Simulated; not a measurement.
A set of cells, compared by their volume per atom.

Cell A: CsEuCl3 (cubic perovskite, Pm-3m), 5 atoms in the cell; this is a cell from a database of computed structures that this text hasn't matched to a measured one; spin state with PBE: net moment 7.0 μB a cell, k-point mesh 6×6×6 on the run's own vectors.
```yaml
crystal:
  lattice:
    - [5.67731, 0.00000, 0.00000]
    - [0.00000, 5.67731, 0.00000]
    - [0.00000, 0.00000, 5.67731]
  atoms:
    - { symbol: Cs, position: [0.00000, 0.00000, 0.00000] }
    - { symbol: Eu, position: [0.50000, 0.50000, 0.50000] }
    - { symbol: Cl, position: [0.50000, 0.50000, 0.00000] }
    - { symbol: Cl, position: [0.00000, 0.50000, 0.50000] }
    - { symbol: Cl, position: [0.50000, 0.00000, 0.50000] }
```

Cell B: CsEuCl3 (Pnma), 20 atoms in the cell; this is a cell from a database of computed structures that this text hasn't matched to a measured one; spin state with PBE: parallel moments, net moment 28.0 μB a cell, k-point mesh 5×4×3 on the run's own vectors.
```
CELL_PARAMETERS angstrom
      0.00000     0.00000     7.90066
      8.04709     0.00000     0.00000
      0.00000    11.29616     0.00000
ATOMIC_POSITIONS crystal
  Cs 0.00938 0.45910 0.25000
  Cs 0.99062 0.54090 0.75000
  Cs 0.50938 0.04090 0.75000
  Cs 0.49062 0.95910 0.25000
  Eu 0.00000 0.00000 0.00000
  Eu 0.50000 0.50000 0.00000
  Eu 0.50000 0.50000 0.50000
  Eu 0.00000 0.00000 0.50000
  Cl 0.28863 0.21252 0.03257
  Cl 0.71137 0.78748 0.96743
  Cl 0.78863 0.28748 0.96743
  Cl 0.21137 0.71252 0.03257
  Cl 0.21137 0.71252 0.46743
  Cl 0.78863 0.28748 0.53257
  Cl 0.71137 0.78748 0.53257
  Cl 0.28863 0.21252 0.46743
  Cl 0.56112 0.51486 0.25000
  Cl 0.43888 0.48514 0.75000
  Cl 0.06112 0.98514 0.75000
  Cl 0.93888 0.01486 0.25000
```

Plane-wave PAW calculations with the program, its default PAW set. Each column's cells are at rest at that level. Cells are local rest points, mostly with their start's symmetry. Larger cells are relaxed from a start prepared with the learned potential CHGNet, on a coarser mesh till forces fall under 0.03 eV/Å, which some starts already meet. The meshes named are those of the closing points.

Values (Å³):

```csv
cell,PBE
A,36.60
B,35.91
```

With PBE the value of A exceeds that of B by 0.69 Å³.
